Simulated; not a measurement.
PBE against CCSD(T) for BH3. Each level is taken at its own relaxed geometries (where no basis is named, def2-TZVP; correlated levels with the program's default frozen cores; DFT functionals carry a dispersion term only where D3 is named).

The structure compared is the lowest at CCSD(T) among those that both levels reach and that pass the checks made (modes over 15 cm⁻¹, clear bonding, no singlet with degenerate open orbitals and, where defined, T1 under 0.022 for singlets or 0.03 for open shells and <S²> within 0.1 of the pure value). Its geometry at PBE:

```xyz
4

B      0.0000     0.0001     0.0000
H     -1.1662    -0.0993    -0.2633
H      0.4483    -0.5639     0.9592
H      0.7179     0.6631    -0.6958
```
Charge 0, spin multiplicity 1.

| quantity | HF/STO-3G | PBE | r2SCAN | r2SCANh | B3LYP (VWN5) | PBE0 | MP2 | CCSD(T) |
|---|---|---|---|---|---|---|---|---|
| mean B–H bond of the singlet (Å) | 1.160 | 1.200 | 1.192 | 1.191 | 1.190 | 1.194 | 1.189 | ___ |
| highest mode of the singlet (cm⁻¹) | 3349 | 2640 | 2695 | 2709 | 2693 | 2696 | 2754 | ___ |
| harmonic zero-point energy of the singlet (kcal/mol) | 20.16 | 16.03 | 16.41 | 16.51 | 16.46 | 16.41 | 16.81 | ___ |

Question: Estimate the withheld CCSD(T) values from the levels shown.

Answer: 
- mean B–H bond of the singlet (Å), CCSD(T): 1.193
- highest mode of the singlet (cm⁻¹), CCSD(T): 2710
- harmonic zero-point energy of the singlet (kcal/mol), CCSD(T): 16.55

PBE − CCSD(T): mean B–H bond of the singlet (Å) +0.007; highest mode of the singlet (cm⁻¹) -69; harmonic zero-point energy of the singlet (kcal/mol) -0.51.

Singlets are restricted at MP2, CCSD(T). Singlets are unrestricted at HF/STO-3G, PBE, r2SCAN, r2SCANh, B3LYP (VWN5), PBE0. CCSD(T) started from a stationary point reached with r2SCANh/def2-TZVP; MP2 started from a stationary point reached with r2SCANh/def2-TZVP. Only some starts were tried; other isomers or loose complexes may lie lower. Multiplicity 3 is left out (borderline bonding at CCSD(T)). Multiplicity 5 is left out (unconverged or unlike at the two levels, or too high above the lowest end found). Modes are matched by rank, not by symmetry. 

CCSD(T) is a level with limits of its own, so these are differences from it and not errors. Differences are taken before rounding.
Bonds are judged by distance (1.2 times the sum of covalent radii, 1.32 for bridging hydrogen, 1.5 where pieces are held stiffly; atoms across a flat four-ring of two O, N, S or halogen bridges, and doubly bridged s-block atoms, are not joined).
